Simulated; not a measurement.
`[CH2]C(F)F` radical at its PBE0-D4/def2-TZVP geometry, where that method's forces vanish. Charge 0, multiplicity 2.

```xyz
7

C    -0.6070    0.1061   -0.6439
C     0.3700   -0.0834    0.4426
F     1.3703   -0.9197    0.0496
F     0.9360    1.1037    0.7929
H    -1.1680    1.0279   -0.6995
H    -0.8382   -0.7213   -1.2993
H    -0.0632   -0.5133    1.3576
```

Q: What forces (eV/Å) does B3LYP-D4/def2-TZVPP give on these atoms? (Estimate.)

A: The calculation gave: 
```
C1  -0.139  0.014 -0.118
C2  -0.429 -0.130  0.112
F3   0.319 -0.285 -0.113
F4   0.176  0.383  0.132
H5   0.033 -0.064 -0.005
H6   0.010  0.060  0.037
H7   0.030  0.021 -0.044
```

B3LYP here is the variant with VWN-RPA as its local correlation; programs differ in this.

Wall-clock time of a run on this molecule: PBE0-D4/def2-TZVP vibrational analysis, 71 s. It ran on 2 threads of AMD EPYC 7R13. Shared host; development build.
